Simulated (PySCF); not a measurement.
**C4H7N: runs on many settings**

Which settings matter for C4H7N (`C=C/N=C\C`)?

Computed with PySCF 2.14.0, with density-fitted response routines of our own, on a single molecule, in the gas phase or a continuum. Atoms count from 0, in the outputs and in this text.

## (1) The molecule as given

12 atoms, charge 0, multiplicity 1; geometry from: GFN2-xTB.

Bonds of the start (Å): C0–C1 1.33, C1–N2 1.37, N2–C3 1.26, C3–C4 1.50, C0–H5 1.07, C0–H6 1.08, C1–H7 1.08, C3–H8 1.09, C4–H9 1.09, C4–H10 1.09, C4–H11 1.09.

## (2) Spin-spin couplings: PBE0/pcSseg-0

What the job is given:

```
{"job": {"kind": "j", "xc": "PBE0", "basis": "pcSseg-0", "scf": {"damp": 0.1}}, "charge": 0, "multiplicity": 1}
C      1.749864     0.612464     0.445998
C      1.295599    -0.008301    -0.638290
N      0.386937    -1.036177    -0.653605
C     -0.803494    -1.009021    -0.255394
C     -1.583842     0.166499     0.239390
H      2.569430     1.305818     0.391733
H      1.350077     0.401251     1.423535
H      1.740165     0.165785    -1.611329
H     -1.342385    -1.951844    -0.301842
H     -1.013786     1.085975     0.126631
H     -1.825678     0.023165     1.292221
H     -2.521689     0.243701    -0.308556
```

Level: PBE0/pcSseg-0 indirect spin-spin coupling, non-relativistic, gas phase.

Launch:

```console
> OMP_NUM_THREADS=1 python probes_run.py task.json out
```

The driver reads the jobs from task.json and runs them one after another.

Log:

```text
damping 0.10 in the first 6 cycles
final grid: 93432 points
cycle   1  E = -210.5713453979  dE =  5.606e-01  |g| = 3.076e-01  |ddm| = 3.370e+00
cycle   2  E = -210.5669394433  dE =  4.406e-03  |g| = 3.600e-01  |ddm| = 6.927e-01
cycle   3  E = -210.5449317699  dE =  2.201e-02  |g| = 4.774e-01  |ddm| = 7.535e-01
cycle   4  E = -210.4884558876  dE =  5.648e-02  |g| = 6.867e-01  |ddm| = 1.045e+00
cycle   5  E = -210.3858836975  dE =  1.026e-01  |g| = 9.662e-01  |ddm| = 1.453e+00
cycle   6  E = -209.9181336532  dE =  4.678e-01  |g| = 1.675e+00  |ddm| = 2.808e+00
cycle   7  E = -209.2012117789  dE =  7.169e-01  |g| = 2.489e+00  |ddm| = 3.898e+00
cycle   8  E = -210.5781848178  dE = -1.377e+00  |g| = 2.698e-01  |ddm| = 2.091e+00
cycle   9  E = -210.5863112178  dE = -8.126e-03  |g| = 2.067e-01  |ddm| = 4.740e-01
cycle  10  E = -210.5979105163  dE = -1.160e-02  |g| = 3.150e-02  |ddm| = 2.721e-01
cycle  11  E = -210.5981479073  dE = -2.374e-04  |g| = 9.486e-03  |ddm| = 3.900e-02
cycle  12  E = -210.5981702847  dE = -2.238e-05  |g| = 1.294e-03  |ddm| = 1.341e-02
cycle  13  E = -210.5981707042  dE = -4.195e-07  |g| = 3.497e-04  |ddm| = 1.875e-03
cycle  14  E = -210.5981707409  dE = -3.661e-08  |g| = 8.937e-05  |ddm| = 5.979e-04
cycle  15  E = -210.5981707429  dE = -1.994e-09  |g| = 3.145e-05  |ddm| = 1.237e-04
cycle  16  E = -210.5981707431  dE = -2.647e-10  |g| = 3.646e-06  |ddm| = 4.470e-05
converged SCF energy = -210.5981707431

Indirect spin-spin couplings (Hz)
  i      j    bonds     total        FC       PSO       DSO        SD
  0 C    1 C    1    166.275   175.045    -8.955     0.185         -
  0 C    2 N    2     -0.546    -0.180    -0.330     0.021    -0.056
  0 C    3 C    3     17.320    17.084     0.281    -0.046         -
  0 C    4 C    4     -2.110    -2.199     0.088     0.001         -
  0 C    5 H    1    176.769   175.274     0.799     0.696         -
  0 C    6 H    1    169.213   167.608     0.848     0.757         -
  0 C    7 H    2     -5.843    -4.245    -1.088    -0.510         -
  0 C    8 H    4     -2.409    -2.209     0.193    -0.393         -
  0 C    9 H    5      0.375     0.164    -0.062     0.273         -
  0 C   10 H    5      2.772     2.857    -0.040    -0.045         -
  0 C   11 H    5      1.241     1.397     0.111    -0.267         -
  1 C    2 N    1    -15.964   -18.493     2.573    -0.104     0.061
  1 C    3 C    2    -15.018   -14.479    -0.461    -0.078         -
  1 C    4 C    3     10.849    11.006    -0.158     0.000         -
  1 C    5 H    2     -7.119    -5.228    -1.446    -0.444         -
  1 C    6 H    2    -11.267    -9.249    -1.595    -0.422         -
  1 C    7 H    1    184.523   182.985     0.527     1.012         -
  1 C    8 H    3     15.410    15.952     0.050    -0.592         -
  1 C   10 H    4     -3.264    -3.023    -0.030    -0.211         -
  1 C   11 H    4     -2.010    -1.795     0.043    -0.258         -
  2 N    3 C    1    -38.247   -44.306     8.151    -0.089    -2.002
  2 N    4 C    2      5.720     4.821     0.878     0.024    -0.004
  2 N    5 H    3     -2.261    -2.394    -0.063     0.205    -0.009
  2 N    6 H    3     -1.320    -1.541     0.086     0.008     0.128
  2 N    7 H    2     -2.334    -2.878     0.524     0.075    -0.054
  2 N    8 H    2     -8.917   -10.450     1.474     0.156    -0.096
  2 N    9 H    3     -1.929    -2.527     0.479     0.015     0.104
  2 N   10 H    3     -4.523    -4.784     0.120     0.153    -0.012
  2 N   11 H    3     -3.934    -4.283     0.159     0.171     0.020
  3 C    4 C    1     81.173    82.547    -1.581     0.207         -
  3 C    5 H    4     -3.616    -3.376     0.157    -0.397         -
  3 C    6 H    4     -3.563    -3.556    -0.059     0.052         -
  3 C    7 H    3     11.552    12.072    -0.002    -0.517         -
  3 C    8 H    1    192.741   191.685     0.063     0.993         -
  3 C    9 H    2     -9.156    -8.716    -0.330    -0.110         -
  3 C   10 H    2    -13.272   -13.212     0.023    -0.083         -
  3 C   11 H    2    -11.891   -11.692    -0.097    -0.102         -
  4 C    6 H    5      0.476     0.368    -0.029     0.137         -
  4 C    7 H    4     -1.929    -1.725     0.062    -0.266         -
  4 C    8 H    2      9.635     9.952    -0.020    -0.296         -
  4 C    9 H    1    136.519   134.257     1.492     0.770         -
  4 C   10 H    1    133.826   131.397     1.701     0.729         -
  4 C   11 H    1    135.600   133.230     1.657     0.713         -
  5 H    6 H    2     -6.735    -5.053     1.620    -3.302         -
  5 H    7 H    3      6.776     7.468    -0.062    -0.630         -
  5 H    8 H    5     -0.345     0.640     0.611    -1.597         -
  5 H   10 H    6     -1.029    -0.454     0.321    -0.895         -
  5 H   11 H    6     -0.901    -0.203     0.444    -1.142         -
  6 H    7 H    3      8.552    10.941     0.835    -3.224         -
  6 H    9 H    6      0.776     0.202    -0.546     1.119         -
  6 H   11 H    6     -0.616    -0.021     0.394    -0.989         -
  7 H    8 H    4     -3.532    -2.318     0.672    -1.885         -
  7 H    9 H    5     -0.172     0.085     0.133    -0.390         -
  7 H   10 H    5      1.214     2.146     0.579    -1.511         -
  7 H   11 H    5      1.638     2.288     0.371    -1.021         -
  8 H    9 H    3      5.067     6.836     1.061    -2.830         -
  8 H   10 H    3      1.210     1.740     0.315    -0.844         -
  8 H   11 H    3      2.357     2.672     0.160    -0.475         -
  9 H   10 H    2    -14.246   -12.919     1.049    -2.377         -
  9 H   11 H    2    -13.230   -11.816     1.070    -2.484         -
 10 H   11 H    2    -17.533   -16.295     1.211    -2.449         -
```

Run time: 7 s. Hardware: 1 thread of Intel Xeon Platinum 8488C, shared host.

This basis has no tight s functions, so the Fermi-contact terms are rough.

Beyond four bonds or across contacts, the largest of 1 Hz or more: C0–H10 2.8 Hz, H7–H11 1.6 Hz, C0–H11 1.2 Hz, H7–H10 1.2 Hz.

Couplings of 1 Hz or more over one to four bonds, nine at most for each number, with means over like pairs (isotopes 13C, 1H, 15N):

| pair | bonds | J (Hz) | Fermi contact (Hz) | dihedral (°) |
| --- | --- | --- | --- | --- |
| C3–H8 | 1 | 192.7 | 191.7 | – |
| C1–H7 | 1 | 184.5 | 183.0 | – |
| C0–H5 | 1 | 176.8 | 175.3 | – |
| C0–H6 | 1 | 169.2 | 167.6 | – |
| C0–C1 | 1 | 166.3 | 175.0 | – |
| C4–H9 | 1 | 135.3 | 133.0 | – |
| C3–C4 | 1 | 81.2 | 82.5 | – |
| N2–C3 | 1 | -38.2 | -44.3 | – |
| C1–N2 | 1 | -16.0 | -18.5 | – |
| C1–C3 | 2 | -15.0 | -14.5 | – |
| H9–H10 | 2 | -15.0 | -13.7 | – |
| C3–H9 | 2 | -11.4 | -11.2 | – |
| C1–H6 | 2 | -11.3 | -9.2 | – |
| C4–H8 | 2 | 9.6 | 10.0 | – |
| N2–H8 | 2 | -8.9 | -10.4 | – |
| C1–H5 | 2 | -7.1 | -5.2 | – |
| H5–H6 | 2 | -6.7 | -5.1 | – |
| C0–H7 | 2 | -5.8 | -4.2 | – |
| C0–C3 | 3 | 17.3 | 17.1 | 62 |
| C1–H8 | 3 | 15.4 | 16.0 | -177 |
| C3–H7 | 3 | 11.6 | 12.1 | -127 |
| C1–C4 | 3 | 10.8 | 11.0 | 5 |
| H6–H7 | 3 | 8.6 | 10.9 | -176 |
| H5–H7 | 3 | 6.8 | 7.5 | 0 |
| N2–H9 | 3 | -3.5 | -3.9 | – |
| H8–H9 | 3 | 2.9 | 3.7 | – |
| N2–H5 | 3 | -2.3 | -2.4 | 171 |
| C3–H5 | 4 | -3.6 | -3.4 | – |
| C3–H6 | 4 | -3.6 | -3.6 | – |
| H7–H8 | 4 | -3.5 | -2.3 | – |
| C0–H8 | 4 | -2.4 | -2.2 | – |
| C0–C4 | 4 | -2.1 | -2.2 | – |
| C4–H7 | 4 | -1.9 | -1.7 | – |
| C1–H10 | 4 | -1.8 | -1.6 | – |

The spin-dipole term was solved for some atoms only; pairs without it lack that part.

Quadrupole couplings from the field gradients of the same density:

| atom | isotope | eQq/h (MHz) | η |
| --- | --- | --- | --- |
| N2 | 14N | -5.265 | 0.24 |

## (3) Indirect couplings: PBE0/pcSseg-0 in tetrahydrofuran

Settings changed since step 2:

```diff
@@ -1,2 +1,2 @@
-{"job": {"kind": "j", "xc": "PBE0", "basis": "pcSseg-0", "scf": {"damp": 0.1}}, "charge": 0, "multiplicity": 1}
+{"job": {"kind": "j", "xc": "PBE0", "basis": "pcSseg-0", "solvent": "tetrahydrofuran", "scf": {"guess": "sap", "aux": "def2-universal-jkfit"}}, "charge": 0, "multiplicity": 1}
 C      1.749864     0.612464     0.445998
```

With the program's defaults for keys left out, this is: PBE0/pcSseg-0 indirect spin-spin coupling, non-relativistic, IEF-PCM tetrahydrofuran.

Log:

```text
final grid: 93432 points
cycle   1  E = -209.5231071866  dE = -3.681e-01  |g| = 1.922e+00  |ddm| = 4.836e+00
cycle   2  E = -209.6490853902  dE = -1.260e-01  |g| = 1.988e+00  |ddm| = 4.147e+00
cycle   3  E = -210.5828564149  dE = -9.338e-01  |g| = 3.046e-01  |ddm| = 1.708e+00
cycle   4  E = -210.5984947573  dE = -1.564e-02  |g| = 1.562e-01  |ddm| = 4.025e-01
cycle   5  E = -210.6036855796  dE = -5.191e-03  |g| = 4.438e-02  |ddm| = 1.608e-01
cycle   6  E = -210.6041177246  dE = -4.321e-04  |g| = 8.358e-03  |ddm| = 3.981e-02
cycle   7  E = -210.6041335123  dE = -1.579e-05  |g| = 2.766e-03  |ddm| = 1.136e-02
cycle   8  E = -210.6041355037  dE = -1.991e-06  |g| = 2.321e-04  |ddm| = 3.213e-03
cycle   9  E = -210.6041355151  dE = -1.139e-08  |g| = 1.305e-04  |ddm| = 4.915e-04
cycle  10  E = -210.6041355195  dE = -4.448e-09  |g| = 1.388e-05  |ddm| = 1.574e-04
cycle  11  E = -210.6041355196  dE = -6.276e-11  |g| = 2.174e-06  |ddm| = 2.771e-05
converged SCF energy = -210.6041355196

Indirect spin-spin couplings (Hz)
  i      j    bonds     total        FC       PSO       DSO        SD
  0 C    1 C    1    164.155   172.972    -9.001     0.185         -
  0 C    2 N    2     -0.258     0.037    -0.219     0.021    -0.097
  0 C    3 C    3     16.825    16.574     0.297    -0.046         -
  0 C    4 C    4     -1.919    -2.011     0.090     0.001         -
  0 C    5 H    1    176.166   174.707     0.766     0.692         -
  0 C    6 H    1    168.542   166.976     0.813     0.753         -
  0 C    7 H    2     -5.816    -4.204    -1.102    -0.511         -
  0 C    8 H    4     -2.391    -2.184     0.187    -0.393         -
  0 C    9 H    5      0.404     0.191    -0.061     0.274         -
  0 C   10 H    5      2.687     2.772    -0.040    -0.045         -
  0 C   11 H    5      1.195     1.353     0.109    -0.267         -
  1 C    2 N    1    -16.373   -18.846     2.500    -0.105     0.078
  1 C    3 C    2    -15.184   -14.626    -0.480    -0.078         -
  1 C    4 C    3     10.646    10.805    -0.160     0.000         -
  1 C    5 H    2     -6.912    -5.007    -1.460    -0.445         -
  1 C    6 H    2    -11.232    -9.206    -1.603    -0.423         -
  1 C    7 H    1    184.397   182.882     0.505     1.009         -
  1 C    8 H    3     15.634    16.175     0.053    -0.594         -
  1 C   10 H    4     -3.204    -2.963    -0.030    -0.211         -
  1 C   11 H    4     -1.974    -1.760     0.044    -0.258         -
  2 N    3 C    1    -38.254   -44.443     8.158    -0.090    -1.879
  2 N    4 C    2      5.563     4.642     0.900     0.024    -0.003
  2 N    5 H    3     -2.549    -2.683    -0.052     0.206    -0.021
  2 N    6 H    3     -1.482    -1.705     0.094     0.008     0.121
  2 N    7 H    2     -2.547    -3.059     0.482     0.075    -0.045
  2 N    8 H    2     -8.979   -10.465     1.419     0.156    -0.089
  2 N    9 H    3     -2.089    -2.673     0.469     0.014     0.100
  2 N   10 H    3     -4.550    -4.796     0.108     0.153    -0.015
  2 N   11 H    3     -3.918    -4.257     0.148     0.170     0.021
  3 C    4 C    1     81.138    82.652    -1.721     0.207         -
  3 C    5 H    4     -3.561    -3.321     0.157    -0.398         -
  3 C    6 H    4     -3.501    -3.495    -0.059     0.052         -
  3 C    7 H    3     11.438    11.971    -0.014    -0.519         -
  3 C    8 H    1    193.251   192.287    -0.019     0.983         -
  3 C    9 H    2     -9.136    -8.663    -0.362    -0.111         -
  3 C   10 H    2    -13.105   -13.037     0.015    -0.084         -
  3 C   11 H    2    -11.843   -11.626    -0.115    -0.102         -
  4 C    6 H    5      0.468     0.361    -0.030     0.137         -
  4 C    7 H    4     -1.890    -1.682     0.059    -0.267         -
  4 C    8 H    2      8.705     9.035    -0.034    -0.296         -
  4 C    9 H    1    135.512   133.225     1.517     0.770         -
  4 C   10 H    1    135.003   132.625     1.655     0.723         -
  4 C   11 H    1    136.808   134.487     1.614     0.707         -
  5 H    6 H    2     -6.717    -5.022     1.616    -3.310         -
  5 H    7 H    3      6.860     7.556    -0.064    -0.633         -
  5 H    8 H    5     -0.325     0.663     0.611    -1.599         -
  5 H   10 H    6     -1.018    -0.443     0.322    -0.897         -
  5 H   11 H    6     -0.909    -0.210     0.444    -1.144         -
  6 H    7 H    3      8.580    10.972     0.837    -3.229         -
  6 H    9 H    6      0.778     0.206    -0.546     1.118         -
  6 H   11 H    6     -0.615    -0.019     0.394    -0.990         -
  7 H    8 H    4     -3.505    -2.290     0.677    -1.891         -
  7 H    9 H    5     -0.182     0.076     0.133    -0.391         -
  7 H   10 H    5      1.201     2.133     0.581    -1.513         -
  7 H   11 H    5      1.623     2.273     0.373    -1.023         -
  8 H    9 H    3      5.059     6.831     1.058    -2.831         -
  8 H   10 H    3      1.177     1.706     0.315    -0.844         -
  8 H   11 H    3      2.332     2.648     0.158    -0.474         -
  9 H   10 H    2    -14.309   -12.975     1.050    -2.384         -
  9 H   11 H    2    -13.207   -11.788     1.071    -2.490         -
 10 H   11 H    2    -17.845   -16.589     1.207    -2.463         -
```

Run time: 5 s. Hardware: 1 thread of Intel Xeon Platinum 8488C, shared host; peak memory 0.48 GiB.

This basis has no tight s functions, so the Fermi-contact terms are rough.

This run: J(C3,H8) 193.3 Hz, J(C1,H7) 184.4 Hz, J(C0,H5) 176.2 Hz (means over like pairs).

## (4) TDDFT and polarisability: KT2/pcSseg-1

Settings changed since step 3:

```diff
@@ -1,2 +1,2 @@
-{"job": {"kind": "j", "xc": "PBE0", "basis": "pcSseg-0", "solvent": "tetrahydrofuran", "scf": {"guess": "sap", "aux": "def2-universal-jkfit"}}, "charge": 0, "multiplicity": 1}
+{"job": {"kind": "uv", "xc": "KT2", "basis": "pcSseg-1", "nstates": 6, "ntriplets": 5, "tda": false}, "charge": 0, "multiplicity": 1}
 C      1.749864     0.612464     0.445998
```

With the program's defaults for keys left out, this is: TDDFT KT2/pcSseg-1, vertical, gas phase, core orbitals frozen in the response.

Log:

```text
coarse grid: 9752 points
cycle   1  E = -214.9077560301  dE =  4.923e-01  |g| = 4.819e-01  |ddm| = 3.022e+00
cycle   2  E = -214.8200740929  dE =  8.768e-02  |g| = 7.492e-01  |ddm| = 1.184e+00
cycle   3  E = -214.9628410117  dE = -1.428e-01  |g| = 1.957e-01  |ddm| = 8.015e-01
cycle   4  E = -214.9721101909  dE = -9.269e-03  |g| = 4.358e-02  |ddm| = 1.717e-01
cycle   5  E = -214.9723489393  dE = -2.387e-04  |g| = 2.760e-02  |ddm| = 6.167e-02
cycle   6  E = -214.9725707968  dE = -2.219e-04  |g| = 6.087e-03  |ddm| = 3.242e-02
cycle   7  E = -214.9725801267  dE = -9.330e-06  |g| = 7.625e-04  |ddm| = 5.273e-03
final grid: 93432 points
cycle   8  E = -214.9628495040  dE = -1.648e-04  |g| = 1.149e-02  |ddm| = 3.966e-02
cycle   9  E = -214.9628169109  dE =  3.259e-05  |g| = 1.550e-02  |ddm| = 2.572e-02
cycle  10  E = -214.9628771721  dE = -6.026e-05  |g| = 5.176e-03  |ddm| = 1.856e-02
cycle  11  E = -214.9628841616  dE = -6.989e-06  |g| = 6.014e-04  |ddm| = 4.558e-03
cycle  12  E = -214.9628842277  dE = -6.611e-08  |g| = 2.730e-04  |ddm| = 6.837e-04
cycle  13  E = -214.9628842447  dE = -1.701e-08  |g| = 1.073e-04  |ddm| = 3.215e-04
cycle  14  E = -214.9628842479  dE = -3.237e-09  |g| = 1.847e-05  |ddm| = 1.120e-04
cycle  15  E = -214.9628842480  dE = -8.754e-11  |g| = 6.179e-06  |ddm| = 2.223e-05
converged SCF energy = -214.9628842480

Static polarisability (au): isotropic 53.232, principal 35.338 50.106 74.252

Singlet excitations
state   eV       nm        f      main configurations
  1   4.2586    291.1   0.04147   H->L 0.93
  2   5.8469    212.1   0.01567   H->L+1 0.43, H-1->L 0.41, H-2->L 0.11
  3   6.1329    202.2   0.00339   H->L+2 0.98
  4   6.5144    190.3   0.27261   H-1->L 0.42, H->L+1 0.40
  5   6.9282    179.0   0.01819   H-2->L 0.49, H-1->L+1 0.39
  6   7.0398    176.1   0.00488   H->L+3 0.97

Triplet excitations (Tamm-Dancoff, eV): 3.3547 4.5706 4.7768 6.0007 6.0448
```

Wall time 15 s (1 thread of Intel Xeon Platinum 8488C, shared host); peak memory 0.47 GiB.

Frontier orbitals and where they lie:

| orbital | eV | atoms |
| --- | --- | --- |
| HOMO−3 | -9.14 | C0 21 %, C4 13 %, N2 13 % |
| HOMO−2 | -8.03 | N2 28 %, C1 24 %, C3 15 % |
| HOMO−1 | -7.02 | N2 33 %, C3 20 %, C1 19 % |
| HOMO | -5.29 | N2 38 %, C0 35 %, C1 12 % |
| LUMO | -1.46 | C3 41 %, N2 25 %, C0 16 % |
| LUMO+1 | 0.00 | C1 37 %, C0 27 %, N2 16 % |
| LUMO+2 | 0.81 | H10 23 %, H11 21 %, C4 15 % |

With each of the 6 states as a Gaussian band of 0.4 eV half-width at 1/e, the curve within the window shown has maxima at 291 nm (ε 1,700), 190 nm (ε 11,000) L/(mol cm). Beyond the last state computed it falls off for lack of states. The curve at chosen wavelengths:

(nm, ε (L/mol/cm)): (169, 524), (176, 2737), (183, 7930), (189, 11314), (196, 9233), (203, 4532), (210, 1815), (216, 911), (223, 438), (230, 184), (237, 66), (243, 40), (250, 82), (257, 226), (264, 503), (270, 834), (277, 1245), (284, 1561), (291, 1679), (297, 1608), (304, 1374), (311, 1061), (318, 751), (324, 526), (331, 326), (338, 191)

Ground-state properties from the same run:

| property | computed |
| --- | --- |
| dipole moment (D) | 1.81 |
| polarisability (Å³) | 7.89 |
| HOMO–LUMO gap (eV) | 3.83 |
| −ε(HOMO) (eV) | 5.29 |

(Part 1 of 2 ends here.)
